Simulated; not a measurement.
A run for the program: R-r2SCAN/def2-TZVPPD on C2H6O (SMILES COC) with ghost functions, monomers drawn apart or pushed together. Files ending in .json are basis or fitting sets from the Basis Set Exchange.

Input:
```yaml
crystal:
  periodic: [false, false, false]
  atoms:
    - {symbol: C, position_ang: [-0.92867157, -0.79653979, 3.53762837]}
    - {symbol: O, position_ang: [-0.08898654, 0.16236989, 2.83203776]}
    - {symbol: C, position_ang: [1.21858532, 0.27607294, 3.46429459]}
    - {symbol: H, position_ang: [-0.99352914, -0.46359324, 4.57017117]}
    - {symbol: H, position_ang: [-0.47908832, -1.78534810, 3.46456895]}
    - {symbol: H, position_ang: [-1.89970598, -0.77673393, 3.06076327]}
    - {symbol: H, position_ang: [1.04781620, 0.55471706, 4.50082692]}
    - {symbol: H, position_ang: [1.75795751, 1.05161726, 2.93675187]}
    - {symbol: H, position_ang: [1.73566774, -0.67890152, 3.38770127]}
basis:
  gaussian:
    orbitals: def2-TZVPPD.json
    ghost_atoms:
      - {symbol: Cl, position_ang: [0.68045160, -1.51242531, 0.89708230]}
      - {symbol: B, position_ang: [-0.10446912, 0.09061121, 1.33205578]}
      - {symbol: Cl, position_ang: [0.84588839, 1.54141302, 0.76787511]}
      - {symbol: Cl, position_ang: [-1.86355206, 0.18960138, 0.86069609]}
hamiltonian:
  xc: {name: r2SCAN}
scf: {lower_state_search: off}
```

Output:

```
WARN dft: RAYON_NUM_THREADS=6 ignored (pool sized by the plan → 6); use --threads N
Functional definition: r2SCAN
these checks for a lower state are left out or cut short: stability, starts, cluster_reference, orbital_swaps, neighbouring_geometries, increment
integrals: 0.76 GiB planned
1996 factors; their error is unknown
mean field: 4.13 GiB planned
mean field evaluation 1: about -4210.6444 eV, gradient 5.6e1 eV
mean field evaluation 2: about -4204.8321 eV, gradient 7.6e1 eV
mean field evaluation 4: about -4217.5778 eV, gradient 4.1e0 eV
mean field evaluation 8: about -4217.6137 eV, gradient 5.2e-2 eV
mean field evaluation 16: about -4217.5783 eV, gradient 5.3e-5 eV
mean field -4217.57827166 eV, -154.9931427063 hartree, gradient 3.1e-6 eV, S^2 0.000000; 0 other end points of the search recorded, 0 dependent functions left out
reference -4217.57828708 eV, -154.9931432729 hartree; 13, 13 occupied and 393, 393 virtual orbitals, 1996 factors
Total energy: -4217.57828708 eV, -154.9931432729 hartree
Checks for a lower state left out: stability, starts, cluster_reference, orbital_swaps, neighbouring_geometries, increment
```

Self-consistency was reached.

Cost: about 15 core-seconds (a rough figure).
